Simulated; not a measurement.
Rock-salt CsF was calculated with Hartree–Fock (plane waves, PAW).

Settings: plane-wave cutoff 460 eV, 8×8×8 k mesh, Fermi–Dirac smearing 0.01 eV, scalar-relativistic PAW data made under PBE.

The cell is scaled about its equilibrium volume:

| V (Å³/atom) | P (GPa) | direct gap at Γ (eV) | smallest gap on the k mesh (eV) |
|---|---|---|---|
| 28.632 | 1.18 | 16.215 | 15.646 |
| 29.566 | 0.41 | 16.025 | 15.510 |
| 30.138 | 0.01 | 15.912 | 15.430 |
| 30.892 | -0.45 | 15.768 | 15.326 |
| 31.645 | -0.85 | 15.629 | 15.226 |

The fundamental gap (15.43 eV at the equilibrium volume, on the SCF mesh) lies elsewhere than Γ–Γ.

Note: the cell is over a tenth larger than the published one (another phase or state, or a fault of the published cell, is possible).

Spin–orbit coupling is not included.
